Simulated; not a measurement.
# One shape, several levels: CH2BCl (SMILES B[C]Cl)

We compute a comparison of 6 runs (U-r2SCAN0/STO-3G, UB2PLYP/STO-3G, UB3LYP/STO-3G, UBLYP/STO-3G, UHSE06/STO-3G, UPBE0/STO-3G) of CH2BCl. 

Program for the calculation: unnamed code.

85 further runs of the same task are left out: 9 that didn't finish, 76 set aside as unsound or not needed.

## Step 1: Starting point

The species is CH2BCl (5 atoms), meant as a triplet with charge 0. SMILES: `B[C]Cl`. The Cl3–C2 distance was set to 4.070 Å, away from the relaxed value. At this shape a bond of the SMILES string is far longer than usual.

Bond lengths: B1–C2 1.474 Å, B1–H4 1.177 Å, B1–H5 1.169 Å. Angles: C2–B1–H4 120.1°, C2–B1–H5 119.8°, H4–B1–H5 120.1°.

## Step 2: A single-point energy at U-r2SCAN0/STO-3G (run 1)

Input file molecule.yaml:

```yaml
basis:
  gaussian:
    orbitals: STO-3G
crystal:
  periodic: [false, false, false]
  atoms:
    - {symbol: B, position_ang: [1.888955, 1.435361, -1.924885]}
    - {symbol: C, position_ang: [0.987335, 1.576871, -0.767635]}
    - {symbol: Cl, position_ang: [-1.470630, -0.583120, 1.652980]}
    - {symbol: H, position_ang: [2.050505, 0.380421, -2.422135]}
    - {symbol: H, position_ang: [2.442935, 2.374431, -2.347795]}
magnetization:
  spin_polarized: true
  initial_magnetization: 2
hamiltonian:
  xc: {name: r2SCAN0}
accuracy: high
```

Command:

```
dft run molecule.yaml --threads 1 --pin off --max-ram 2610MiB --events-out events.jsonl --progress --plain --runs-dir runs
```

Standard output:

```text
Warning: RAYON_NUM_THREADS=1 ignored (pool sized by the plan → 1); use --threads N
Functional definition: r2SCAN0
  name "r2SCAN0"
  parameter a = 0.25
  parameter k0 = 0.174
  parameter k1 = 0.065
  parameter a1 = 4.9479
  exchange = (1 - a)*r2scan_x(k0 = k0, k1 = k1, a1 = a1) + a*exact_x
  correlation = r2scan_c
326 factors; integrals over basis functions are off by at most 1.2e-8 eV
mean field evaluation 1: about -14094.0306 eV, gradient 1.2e1 eV
mean field evaluation 2: about -13915.9340 eV, gradient 4.2e1 eV
mean field evaluation 4: about -13922.1767 eV, gradient 3.5e1 eV
mean field evaluation 8: about -14095.3249 eV, gradient 6.1e0 eV
mean field evaluation 16: about -14101.6299 eV, gradient 6.2e-2 eV
mean field evaluation 32: about -14101.6261 eV, gradient 1.2e-8 eV
mean field evaluation 64: about -14101.2613 eV, gradient 2.4e0 eV
mean field evaluation 96: about -14101.5766 eV, gradient 7.1e-4 eV
mean field -14101.62612705 eV, -518.2252017435 hartree, gradient 1.2e-8 eV, S^2 2.400255; 8 other end points of the search recorded, 0 dependent functions left out
reference -14101.62612766 eV, -518.2252017661 hartree; 16, 14 occupied and 5, 7 virtual orbitals, 326 factors
Total energy: -14101.62612766 eV, -518.2252017661 hartree
```

Run time: 51 s. Hardware: 1 thread of Arm Neoverse V2, shared host; peak memory 0.23 GiB.

## Step 3: A single-point energy at UB2PLYP/STO-3G (run 2)

Input file in.yaml:

```yaml
basis:
  gaussian:
    orbitals: STO-3G
crystal:
  periodic: [false, false, false]
  atoms:
    - {symbol: B, position_ang: [1.888955, 1.435361, -1.924885]}
    - {symbol: C, position_ang: [0.987335, 1.576871, -0.767635]}
    - {symbol: Cl, position_ang: [-1.470630, -0.583120, 1.652980]}
    - {symbol: H, position_ang: [2.050505, 0.380421, -2.422135]}
    - {symbol: H, position_ang: [2.442935, 2.374431, -2.347795]}
accuracy: high
hamiltonian:
  xc: {name: B2PLYP}
correlation:
  frozen_orbitals: {B: 1, C: 1, Cl: 5, H: 0}
magnetization:
  spin_polarized: true
  initial_magnetization: 2
```

Command:

```
dft run in.yaml --threads 1 --pin off --max-ram 2610MiB --events-out events.jsonl --progress --plain --runs-dir runs
```

Standard output, shortened:

```text
Warning: RAYON_NUM_THREADS=1 ignored (pool sized by the plan → 1); use --threads N
Functional definition: B2PLYP
  name "B2PLYP"
[...]
326 factors; integrals over basis functions are off by at most 1.2e-8 eV
[...]
mean field -14094.80732352 eV, -517.9746153359 hartree, gradient 1.9e-8 eV, S^2 2.304979; 7 other end points of the search recorded, 0 dependent functions left out
7 core orbitals not correlated: weight in the atoms' cores, before any rotation towards them, 1.000 or more for the frozen orbitals, at most 0.000 for the correlated occupied ones
reference -14094.80734413 eV, -517.9746160934 hartree; 9, 7 occupied and 5, 7 virtual orbitals, 326 factors
second order -1.99674894 eV of doubles, -0.00000000 eV of singles
Total energy: -14095.34646635 eV, -517.9944284693 hartree
```

Wall time 8.4 s (1 thread of Arm Neoverse V2, shared host); peak memory 0.13 GiB.

Runs 3 to 4 aren't shown in full; the table further down has their settings and results.

## Step 4: A single-point energy at UHSE06/STO-3G (run 5)

Input file input.yaml:

```yaml
crystal:
  periodic: [false, false, false]
  atoms:
    - {symbol: B, position_ang: [1.888955, 1.435361, -1.924885]}
    - {symbol: C, position_ang: [0.987335, 1.576871, -0.767635]}
    - {symbol: Cl, position_ang: [-1.470630, -0.583120, 1.652980]}
    - {symbol: H, position_ang: [2.050505, 0.380421, -2.422135]}
    - {symbol: H, position_ang: [2.442935, 2.374431, -2.347795]}
basis:
  gaussian: {orbitals: STO-3G}
hamiltonian: {xc: hse06}
total_charge: 0
magnetization: {spin_polarized: true, initial_magnetization: 2}
accuracy: high
```

Command:

```
dft run input.yaml --threads 1 --pin off --max-ram 2610MiB --events-out events.jsonl --progress --plain --runs-dir runs
```

Standard output:

```text
Warning: RAYON_NUM_THREADS=1 ignored (pool sized by the plan → 1); use --threads N
Functional definition: HSE06
  name "HSE06"
[... 1 set-up line as earlier in the session ...]
  parameter omega = 0.11/bohr
  exchange = pbe_x - a*pbe_x_sr(omega) + a*exact_x_sr(omega)
  correlation = pbe_c
326 factors; integrals over basis functions are off by at most 1.2e-8 eV
72 factors; integrals over basis functions are off by at most 4.5e-10 eV
mean field evaluation 1: about -14088.5431 eV, gradient 1.2e1 eV
mean field evaluation 2: about -13909.1181 eV, gradient 4.4e1 eV
mean field evaluation 4: about -13916.8985 eV, gradient 3.5e1 eV
mean field evaluation 8: about -14089.9988 eV, gradient 5.1e0 eV
mean field evaluation 16: about -14096.2672 eV, gradient 1.3e-1 eV
mean field evaluation 32: about -14096.2546 eV, gradient 2.4e-1 eV
mean field evaluation 64: about -14095.9788 eV, gradient 5.0e-2 eV
mean field -14096.27016029 eV, -518.0283735955 hartree, gradient 2.8e-8 eV, S^2 2.257292; 7 other end points of the search recorded, 0 dependent functions left out
reference -14096.27016236 eV, -518.0283736718 hartree; 16, 14 occupied and 5, 7 virtual orbitals, 326 factors
Total energy: -14096.27016236 eV, -518.0283736718 hartree
```

Run time: 7.8 s. Hardware: 1 thread of Arm Neoverse V2, shared host; peak memory 0.13 GiB.

## Step 5: A single-point energy at UPBE0/STO-3G (run 6)

Input file run.yaml:

```yaml
crystal:
  periodic: [false, false, false]
  atoms:
    - {symbol: B, position_ang: [1.888955, 1.435361, -1.924885]}
    - {symbol: C, position_ang: [0.987335, 1.576871, -0.767635]}
    - {symbol: Cl, position_ang: [-1.470630, -0.583120, 1.652980]}
    - {symbol: H, position_ang: [2.050505, 0.380421, -2.422135]}
    - {symbol: H, position_ang: [2.442935, 2.374431, -2.347795]}
basis:
  gaussian:
    orbitals: STO-3G
magnetization:
  spin_polarized: true
  initial_magnetization: 2
hamiltonian:
  xc: {name: PBE0}
accuracy: high
```

Command:

```
dft run run.yaml --threads 1 --pin off --max-ram 2610MiB --events-out events.jsonl --progress --plain --runs-dir runs
```

Standard output:

```text
Warning: RAYON_NUM_THREADS=1 ignored (pool sized by the plan → 1); use --threads N
Functional definition: PBE0
  name "PBE0"
[... 1 set-up line as earlier in the session ...]
  parameter kappa = 0.804
  parameter beta = 0.06672455060314922
  exchange = (1 - a)*pbe_x(kappa = kappa, mu = beta*pi^2/3) + a*exact_x
  correlation = pbe_c(beta = beta)
326 factors; integrals over basis functions are off by at most 1.2e-8 eV
mean field evaluation 1: about -14088.8920 eV, gradient 1.2e1 eV
mean field evaluation 2: about -13909.8862 eV, gradient 4.4e1 eV
mean field evaluation 4: about -13916.8671 eV, gradient 3.5e1 eV
mean field evaluation 8: about -14090.2380 eV, gradient 5.6e0 eV
mean field evaluation 16: about -14096.5883 eV, gradient 7.6e-2 eV
mean field evaluation 32: about -14096.5801 eV, gradient 1.5e-1 eV
mean field evaluation 64: about -14096.3062 eV, gradient 2.6e-3 eV
mean field -14096.59034188 eV, -518.0401400519 hartree, gradient 3.7e-8 eV, S^2 2.263926; 7 other end points of the search recorded, 0 dependent functions left out
reference -14096.59034343 eV, -518.0401401090 hartree; 16, 14 occupied and 5, 7 virtual orbitals, 326 factors
Total energy: -14096.59034343 eV, -518.0401401090 hartree
```

It took 6.6 s on 1 thread of Arm Neoverse V2, shared host; peak memory 0.13 GiB.

## Step 6: The series

```
run             level  frozen core orbitals  energy (Eh)   ⟨S²⟩  wall time
  1  U-r2SCAN0/STO-3G                     –  -518.225202  2.400       51 s
  2    UB2PLYP/STO-3G                     7  -517.994428  2.305      8.4 s
  3     UB3LYP/STO-3G                     –  -518.263499  2.143      4.5 s
  4      UBLYP/STO-3G                     –  -518.177883  2.047      8.7 s
  5     UHSE06/STO-3G                     –  -518.028374  2.257      7.8 s
  6      UPBE0/STO-3G                     –  -518.040140  2.264      6.6 s
```

## Step 7: Results

| quantity | value |
| --- | --- |
| run 6: total energy | -518.04014 Eh |
| run 6: ⟨S²⟩ | 2.264 |

**Reading.** Totals of different functionals can't be ranked against each other. In runs 1, 2, 3, 4, 5, 6 the basis is minimal, so the values are rough. Spin contamination of the reference: run 1 ⟨S²⟩ = 2.40, run 2 ⟨S²⟩ = 2.30, run 6 ⟨S²⟩ = 2.26, run 5 ⟨S²⟩ = 2.26, run 3 ⟨S²⟩ = 2.14. All runs together took 87 s, the longest 51 s.
